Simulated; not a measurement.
Breaking the Al1–H2 bond in AlH (multiplicity 1 held). Energies count from the point at 1.662 Å.


R- and RO- levels are restricted; in cc, def2 and unpolarised 6-31G sets they are followed outwards from rest. Unrestricted levels (U-) break spin symmetry where that is lower. Active spaces are followed from rest. Full CI gives the lowest state of the spin. Levels need not reach the same state.

Correlated levels freeze the cores.

The values were computed with an electronic-structure code (Gaussian orbitals).

| level | energy at R = 6.648 Å (kcal/mol) |
|---|---|
| R-HF/cc-pV(D+d)Z | 139.27 |
| U-HF/cc-pV(D+d)Z | 52.08 |
| R-MP2/cc-pV(D+d)Z | (withheld) |
| U-MP2/cc-pV(D+d)Z | (withheld) |
| R-CCSD/cc-pV(D+d)Z | 74.92 |
| R-CCSD(T)/cc-pV(D+d)Z | 51.66 |
| U-CCSD(T)/cc-pV(D+d)Z | 68.71 |
| FIC-MRCISD+Q on CASSCF(4,5)/cc-pV(D+d)Z | 68.60 |
| FCI/cc-pV(D+d)Z | 68.73 |

At this distance restricted coupled cluster fails: R-CCSD ends above full CI and R-CCSD(T) falls far below it, so neither value is the bond's true energy.

Fill in the missing entries.


- R-MP2/cc-pV(D+d)Z, energy at R = 6.648 Å (kcal/mol): 90.63
- U-MP2/cc-pV(D+d)Z, energy at R = 6.648 Å (kcal/mol): 63.28

Doubts at one or more of the structures used: a restricted determinant that unrestricted orbitals would lower (R-HF/cc-pV(D+d)Z, R-MP2/cc-pV(D+d)Z, R-CCSD/cc-pV(D+d)Z, R-CCSD(T)/cc-pV(D+d)Z); a spin-contaminated determinant (U-HF/cc-pV(D+d)Z, U-MP2/cc-pV(D+d)Z, U-CCSD(T)/cc-pV(D+d)Z); other coupled-cluster roots lie near (R-CCSD/cc-pV(D+d)Z, R-CCSD(T)/cc-pV(D+d)Z); T1 above 0.05 (R-CCSD/cc-pV(D+d)Z, R-CCSD(T)/cc-pV(D+d)Z, U-CCSD(T)/cc-pV(D+d)Z).

The program is a code for electronic structure.
